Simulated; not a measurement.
Si (P6₃/mmc, No. 194, 4 atoms in the cell; start mp-165; another form than the element's usual one): band gap by level of theory

No measured value is used here.

```json
[
 {"level (code)": "LDA", "value (eV)": "(withheld)", "cell (Å³/atom)": "19.68"},
 {"level (code)": "PBEsol", "value (eV)": "0.30 (indirect)", "cell (Å³/atom)": "20.03"},
 {"level (code)": "r²SCAN-D4", "value (eV)": "0.59", "cell (Å³/atom)": "19.99"},
 {"level (code)": "r²SCAN0", "value (eV)": "1.67 (indirect)", "cell (Å³/atom)": "20.03"},
 {"level (code)": "G0W0@PBEsol+SOC", "value (eV)": "0.93", "cell (Å³/atom)": "20.05"}
]
```

Complete the blanks.


- LDA, value (eV): 0.27 (indirect)

Computed values are for a static lattice.  r²SCAN-D4: the gap is read on the k mesh or supercell of the run alone and can be too large. r²SCAN-D4: the relaxation could not lower the start's symmetry, so the cell can be a saddle point above a distorted one. G0W0@PBEsol+SOC: the correction to the complete basis was taken at k points off the band edges. G0W0@PBEsol+SOC: spin–orbit coupling enters as the shift of the gap found with a semilocal functional. Values are at the level's own equilibrium cell; r²SCAN0 at the PBEsol cell; G0W0@PBEsol+SOC at the PBEsol cell. Cutoffs and k meshes differ between the levels. The program's density-functional and Hartree–Fock values are scalar-relativistic unless marked +SOC, with PAW data made under PBE.

A start named mp-… is a Materials Project structure, which need not be a measured phase.
